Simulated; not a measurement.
An input meant for Al(NH3)H3 (AlNH₆) (charge 0, triplet; atoms displaced at random, 0.15 Å in each coordinate).

```yaml
crystal:
  periodic: [false, false, false]
  atoms:
    - {symbol: Al, position_ang: [-0.048984, -0.050070, -1.026215]}
    - {symbol: N, position_ang: [-0.029527, -0.131040, 1.115803]}
    - {symbol: H, position_ang: [-0.771269, 0.154425, 1.484447]}
    - {symbol: H, position_ang: [0.441304, 0.658058, 0.927702]}
    - {symbol: H, position_ang: [0.519220, -0.737581, 1.397415]}
    - {symbol: H, position_ang: [1.402973, -0.071869, -1.107236]}
    - {symbol: H, position_ang: [-0.820494, 1.285998, -1.207364]}
    - {symbol: H, position_ang: [-0.873127, -1.373057, -1.370687]}
basis:
  gaussian: {orbitals: aug-cc-pVDZ}
magnetization: {spin_polarized: true, initial_magnetization: 2}
hamiltonian: {xc: {name: B97}}
outputs: {forces: true}
output: {forces: true}
```

```sh
$ dft run in.yaml --threads 4 --pin off --events-out ev --progress --plain --max-ram 3916MiB
```

Shortened log:

```
Error: YAML parse error: error: line 16 column 1: unknown field `outputs`, expected one of crystal, accuracy, basis, kpoints, hamiltonian, magnetization, projection, total_charge, correlation, batch, efield, external_charges, scf, relax, neb, saddle, md, ramp, phonons, dielectric, real_time, elastic, magnetic_configurations, gw, evaluate, workflow, output, checkpoint, execution
14 | magnetization: {spin_polarized: true, initial_magnetization: 2}
15 | hamiltonian: {xc: {name: B97}}
16 | outputs: {forces: true}
17 | output: {forces: true}
```

Problem. What is wrong with this run?

Solution. The input holds a key that doesn't belong there. The input was rejected before any iteration.

Timing: the calculation behind this (8 atoms in its input) lasted 0.05 s of wall time on 4 threads of Arm Neoverse V1. The host was shared, and the program was a development build.
